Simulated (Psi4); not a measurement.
# PH3 (phosphine): B3LYP/def2-SVP (sweep point 8)

Aim: the vertical ionisation energy of PH3 (phosphine) at B3LYP/def2-SVP (sweep point 8), from 2 runs. 

Program for the calculation: Psi4 1.11.

4 further runs of the same task are left out: 4 set aside as unsound or not needed.

## 1. The molecule

PH3: 4 atoms, total charge 0, spin state singlet. As SMILES, `P`. The shape is that of a PBE0-D4/def2-TZVP optimisation.

Bond lengths: P1–H2 1.420 Å, P1–H3 1.420 Å, P1–H4 1.420 Å. Angles: H2–P1–H3 93.1°, H2–P1–H4 93.1°, H3–P1–H4 93.1°.

## 2. A single-point energy at B3LYP/def2-SVP (sweep point 8)

h3p.in reads:

```
memory 1600 mb

molecule geom {
  0 1
  P      0.346000    -0.326500    -0.332800
  H      0.630900    -0.034000     1.027000
  H     -1.005500    -0.663000    -0.057200
  H      0.028700     1.023500    -0.636900
  symmetry c1
}

set {
  basis                def2-SVP
  puream               true
  scf_type             pk
  dft_radial_points    250
  dft_spherical_points 1202
}

energy("b3lyp")
```

Launch:

```sh
$ psi4 h3p.in h3p.out -n 1
```

h3p.out (excerpt; [...] marks lines left out):

```text
[...]
  Running in c1 symmetry.
[...]
  Nuclear repulsion =   17.542621841641523
[...]
  Multiplicity = 1
[...]
  Nalpha       = 9
  Nbeta        = 9
[...]
    Number of basis functions: 33
[...]
   @RKS iter   1:  -343.02030628477843   -2.20309e-01   6.65883e-03 DIIS/ADIIS
[...]
   @RKS iter   6:  -343.05421695758758   -1.54253e-08   1.65357e-07 DIIS
[...]
    Orbital Energies [Eh]
    ---------------------
    Doubly Occupied:
       1A    -77.053701     2A     -6.552801     3A     -4.718464
       4A     -4.718464     5A     -4.714210     6A     -0.645124
       7A     -0.384925     8A     -0.384891     9A     -0.275976
[...]
  @RKS Final Energy:  -343.05421695758758
   => Energetics <=
    Nuclear Repulsion Energy =             17.5426218416415232
    One-Electron Energy =                -508.3307035059143573
    Two-Electron Energy =                 167.3459387580998339
    DFT Exchange-Correlation Energy =     -19.6120740514145844
    Empirical Dispersion Energy =           0.0000000000000000
    VV10 Nonlocal Energy =                  0.0000000000000000
    Total Energy =                       -343.0542169575875846
[...]
 Multipole Moments:
 ------------------------------------------------------------------------------------
     Multipole            Electronic (a.u.)      Nuclear  (a.u.)        Total (a.u.)
 ------------------------------------------------------------------------------------
 L = 1.  Multiply by 2.5417464519 to convert [e a0] to [Debye]
 Dipole X            :          1.0331271           -1.2197313           -0.1866043
 Dipole Y            :         -0.9749358            1.1510724            0.1761366
 Dipole Z            :         -0.9939411            1.1733711            0.1794301
 Magnitude           :                                                    0.3131141
[...]
```

It took 8.4 s on 1 thread of Intel Xeon 6975P-C (Granite Rapids), shared host; peak memory 1.4 GiB.

## 3. The doublet cation at the same level

job.inp reads:

```
memory 1.6 GB

molecule system {
  1 2
  P      0.346000    -0.326500    -0.332800
  H      0.630900    -0.034000     1.027000
  H     -1.005500    -0.663000    -0.057200
  H      0.028700     1.023500    -0.636900
  symmetry c1
}

set globals {
  reference            uks
  puream               true
  scf_type             pk
  dft_radial_points    250
  dft_spherical_points 1202
  maxiter              150
}

e, wfn = energy("b3lyp/def2-SVP", return_wfn=True)
print_variables()
```

Launch:

```sh
$ psi4 job.inp job.out -n 1
```

job.out:

```text
[...]
  Running in c1 symmetry.
[...]
  Nuclear repulsion =   17.542621841641523
[...]
  Multiplicity = 2
[...]
  Nalpha       = 9
  Nbeta        = 8
[...]
    Number of basis functions: 33
[...]
   @UKS iter   1:  -342.65549024554679    1.44507e-01   3.52378e-03 ADIIS/DIIS
[...]
   @UKS iter   7:  -342.66610221310037   -3.96591e-09   4.28292e-07 DIIS
[...]
   @S^2 Observed:                7.515217437E-01
[...]
    Orbital Energies [Eh]
    ---------------------
    Alpha Occupied:
       1A    -77.421622     2A     -6.917652     3A     -5.088377
       4A     -5.080175     5A     -5.080175     6A     -0.972489
       7A     -0.687634     8A     -0.687596     9A     -0.637845
    Alpha Virtual:
      10A     -0.255217    11A     -0.255192    12A     -0.180801
      13A      0.072951    14A      0.072971    15A      0.082446
      16A      0.147170    17A      0.175287    18A      0.175291
      19A      0.284399    20A      0.348495    21A      0.348506
      22A      0.399650    23A      0.623802    24A      0.623863
      25A      1.112211    26A      1.181576    27A      1.181628
[...]
  @UKS Final Energy:  -342.66610221310037
   => Energetics <=
    Nuclear Repulsion Energy =             17.5426218416415232
    One-Electron Energy =                -502.2028886867349229
    Two-Electron Energy =                 161.3612206211584237
    DFT Exchange-Correlation Energy =     -19.3670559891653973
    Empirical Dispersion Energy =           0.0000000000000000
    VV10 Nonlocal Energy =                  0.0000000000000000
    Total Energy =                       -342.6661022131003733
[...]
 Multipole Moments:
 ------------------------------------------------------------------------------------
     Multipole            Electronic (a.u.)      Nuclear  (a.u.)        Total (a.u.)
 ------------------------------------------------------------------------------------
 L = 1.  Multiply by 2.5417464519 to convert [e a0] to [Debye]
 Dipole X            :          1.0817936           -1.2197313           -0.1379378
 Dipole Y            :         -1.0208891            1.1510724            0.1301833
 Dipole Z            :         -1.0407021            1.1733711            0.1326691
 Magnitude           :                                                    0.2314640
[...]
```

Run time: 14 s. Hardware: 1 thread of Intel Xeon 6975P-C (Granite Rapids), shared host; peak memory 1.4 GiB.

## 4. Results

At B3LYP/def2-SVP (sweep point 8):

| quantity | value |
| --- | --- |
| singlet PH3: total energy | -343.05422 Eh |
| singlet PH3: dipole moment | 0.80 D |
| singlet PH3: HOMO energy | -7.51 eV |
| singlet PH3: LUMO energy | 1.09 eV |
| singlet PH3: HOMO–LUMO gap | 8.60 eV |
| doublet cation: total energy | -342.66610 Eh |
| doublet cation: HOMO energy (highest over α and β) | -17.36 eV |
| doublet cation: LUMO energy (lowest over α and β) | -13.55 eV |
| doublet cation: ⟨S²⟩ | 0.752 |
| vertical ionisation energy (to the doublet cation) | 10.561 eV |

**Reading.** Removing an electron at fixed nuclei costs 10.56 eV (244 kcal/mol). −ε(HOMO) before ionisation, 7.51 eV, is 3.05 eV below this ionisation energy.
